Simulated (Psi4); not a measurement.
# HNO2 (nitrous acid): BP86/cc-pVDZ (sweep point 5)

Aim: the vertical ionisation energy of HNO2 (nitrous acid) at BP86/cc-pVDZ (sweep point 5), from 2 runs. 

The calculation is run with Psi4 1.11.

4 further runs of the same task are left out: 4 set aside as unsound or not needed.

### 1 The structure to begin with

The species is HNO2 (4 atoms), meant as a singlet with charge 0. As SMILES, `O=NO`. Geometry: relaxed at GFN2-xTB.

Bond lengths: O1–N2 1.181 Å, N2–O3 1.392 Å, O3–H4 0.968 Å. Angles: O1–N2–O3 113.7°, N2–O3–H4 106.9°.

### 2 A single-point energy at BP86/cc-pVDZ (sweep point 5)

Input file job.dat:

```
memory 1600 mb

molecule {
  O      0.424700     0.045690     1.471310
  N      0.319310    -0.411420     0.387280
  O     -0.357270     0.415910    -0.505360
  H     -0.386730    -0.050180    -1.353230
  symmetry c1
}

set globals {
  basis                cc-pVDZ
  puream               true
  scf_type             pk
  dft_radial_points    75
  dft_spherical_points 302
}

result, w = energy("bp86", return_wfn=True)
```

The run is started by

```console
$ psi4 job.dat job.out -n 1
```

job.out:

```text
[...]
  Running in c1 symmetry.
[...]
  Nuclear repulsion =   69.815417064955625
[...]
  Multiplicity = 1
[...]
  Nalpha       = 12
  Nbeta        = 12
[...]
    Number of basis functions: 47
[...]
   @RKS iter   1:  -205.61640520250512   -1.71587e-01   1.22338e-02 ADIIS/DIIS
[...]
   @RKS iter   9:  -205.73553351134700    4.90735e-09   2.66390e-07 DIIS
[...]
    Orbital Energies [Eh]
    ---------------------
    Doubly Occupied:
       1A    -18.851224     2A    -18.849546     3A    -14.172406
       4A     -1.127902     5A     -0.978416     6A     -0.628502
       7A     -0.503475     8A     -0.451519     9A     -0.442418
      10A     -0.351363    11A     -0.305430    12A     -0.219077
[...]
  @RKS Final Energy:  -205.73553351134700
   => Energetics <=
    Nuclear Repulsion Energy =             69.8154170649556249
    One-Electron Energy =                -419.8757093833280578
    Two-Electron Energy =                 168.6973712938637675
    DFT Exchange-Correlation Energy =     -24.3726124868383280
    Empirical Dispersion Energy =           0.0000000000000000
    VV10 Nonlocal Energy =                  0.0000000000000000
    Total Energy =                       -205.7355335113470005
[...]
 Multipole Moments:
 ------------------------------------------------------------------------------------
     Multipole            Electronic (a.u.)      Nuclear  (a.u.)        Total (a.u.)
 ------------------------------------------------------------------------------------
 L = 1.  Multiply by 2.5417464519 to convert [e a0] to [Debye]
 Dipole X            :          0.3184927           -0.4668098           -0.1483171
 Dipole Y            :         -0.1384269           -0.0751991           -0.2136260
 Dipole Z            :          0.8248063           -1.6570138           -0.8322075
 Magnitude           :                                                    0.8718964
[...]
```

Wall time 2.7 s (1 thread of Intel Xeon 6975P-C (Granite Rapids), shared host); peak memory 0.34 GiB.

### 3 The doublet cation, same level

Input file hno2.inp:

```
memory 1.6 GB

molecule geom {
  1 2
  O      0.424700     0.045690     1.471310
  N      0.319310    -0.411420     0.387280
  O     -0.357270     0.415910    -0.505360
  H     -0.386730    -0.050180    -1.353230
  symmetry c1
}

set {
  reference            uks
  puream               true
  scf_type             pk
  dft_radial_points    75
  dft_spherical_points 302
  maxiter              150
}

result, w = energy("bp86/cc-pVDZ", return_wfn=True)
```

The run is started by

```console
$ psi4 -n 1 hno2.inp hno2.out
```

hno2.out:

```text
[...]
  Running in c1 symmetry.
[...]
  Nuclear repulsion =   69.815417064955625
[...]
  Multiplicity = 2
[...]
  Nalpha       = 12
  Nbeta        = 11
[...]
    Number of basis functions: 47
[...]
   @UKS iter   1:  -205.26934839213325    1.75470e-01   9.34651e-03 ADIIS/DIIS
[...]
   @UKS iter  10:  -205.34286477925525   -1.90025e-08   8.22660e-07 DIIS
[...]
   @S^2 Observed:                7.526982467E-01
[...]
    Orbital Energies [Eh]
    ---------------------
    Alpha Occupied:
       1A    -19.277654     2A    -19.235465     3A    -14.576898
       4A     -1.518429     5A     -1.349766     6A     -0.995038
       7A     -0.883346     8A     -0.818065     9A     -0.817815
      10A     -0.722465    11A     -0.658425    12A     -0.622513
    Alpha Virtual:
      13A     -0.482207    14A     -0.287758    15A     -0.212163
      16A     -0.073621    17A      0.228838    18A      0.289434
      19A      0.312424    20A      0.315651    21A      0.420736
      22A      0.497027    23A      0.543817    24A      0.570818
      25A      0.577251    26A      0.612044    27A      0.726560
[...]
  @UKS Final Energy:  -205.34286477925525
   => Energetics <=
    Nuclear Repulsion Energy =             69.8154170649556249
    One-Electron Energy =                -411.0021054874544006
    Two-Electron Energy =                 159.7650796302980325
    DFT Exchange-Correlation Energy =     -23.9212559870544972
    Empirical Dispersion Energy =           0.0000000000000000
    VV10 Nonlocal Energy =                  0.0000000000000000
    Total Energy =                       -205.3428647792552511
[...]
 Multipole Moments:
 ------------------------------------------------------------------------------------
     Multipole            Electronic (a.u.)      Nuclear  (a.u.)        Total (a.u.)
 ------------------------------------------------------------------------------------
 L = 1.  Multiply by 2.5417464519 to convert [e a0] to [Debye]
 Dipole X            :          0.3693789           -0.4668098           -0.0974309
 Dipole Y            :         -0.3009530           -0.0751991           -0.3761521
 Dipole Z            :          0.7302879           -1.6570138           -0.9267259
 Magnitude           :                                                    1.0048901
[...]
```

Run time: 3.3 s. Hardware: 1 thread of Intel Xeon 6975P-C (Granite Rapids), shared host; peak memory 0.35 GiB.

### 4 Summary of results

Level: BP86/cc-pVDZ (sweep point 5).

| quantity | value |
| --- | --- |
| singlet HNO2: total energy | -205.73553 Eh |
| singlet HNO2: dipole moment | 2.22 D |
| singlet HNO2: HOMO energy | -5.96 eV |
| singlet HNO2: LUMO energy | -3.00 eV |
| singlet HNO2: HOMO–LUMO gap | 2.96 eV |
| doublet cation: total energy | -205.34286 Eh |
| doublet cation: HOMO energy (highest over α and β) | -16.94 eV |
| doublet cation: LUMO energy (lowest over α and β) | -15.42 eV |
| doublet cation: ⟨S²⟩ | 0.753 |
| vertical ionisation energy (to the doublet cation) | 10.685 eV |

In words: The vertical ionisation energy comes to 10.69 eV (1031 kJ/mol). The negative HOMO energy of the first species, 5.96 eV, lies 4.72 eV below that difference.
